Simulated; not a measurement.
The input, for the program:

```yaml
crystal:
  periodic: [false, false, false]
  atoms:
    - {symbol: Ti, position_ang: [-0.031147, 0.000000, 1.012157]}
    - {symbol: Si, position_ang: [0.075744, 0.000000, -1.598028]}
    - {symbol: H, position_ang: [-1.266377, -0.000001, -2.232405]}
    - {symbol: H, position_ang: [0.317500, 1.193394, -0.653502]}
    - {symbol: H, position_ang: [0.317501, -1.193393, -0.653502]}
basis:
  gaussian: {orbitals: def2-mTZVP}
total_charge: 1
correlation: {method: fic_mrcisd_q, electrons: outside_noble_gas, active_space: {window: {electrons: 6, orbitals: 6}}}
scf: {lower_state_search: off}
magnetization: {spin_polarized: true, initial_magnetization: 4}
```

```sh
$ dft run in.yaml --threads 1 --pin off --events-out ev --progress --plain --max-ram 2393MiB
```

Task: One thing in this input was set wrong on purpose, beside settings that are merely unusual. What is the gravest fault, and what does the program do?

Result: Active space on unrestricted orbitals. How the run ends: refused.
```
Error: invalid value for `correlation.active_space`: it starts from restricted Hartree–Fock orbitals; set hamiltonian.xc: hf without magnetization.spin_polarized
```

The run behind this (5 atoms in its input) lasted 0.03 s of wall time on one thread of Arm Neoverse V1. The host was shared, so the time is rough. The program was a development build.
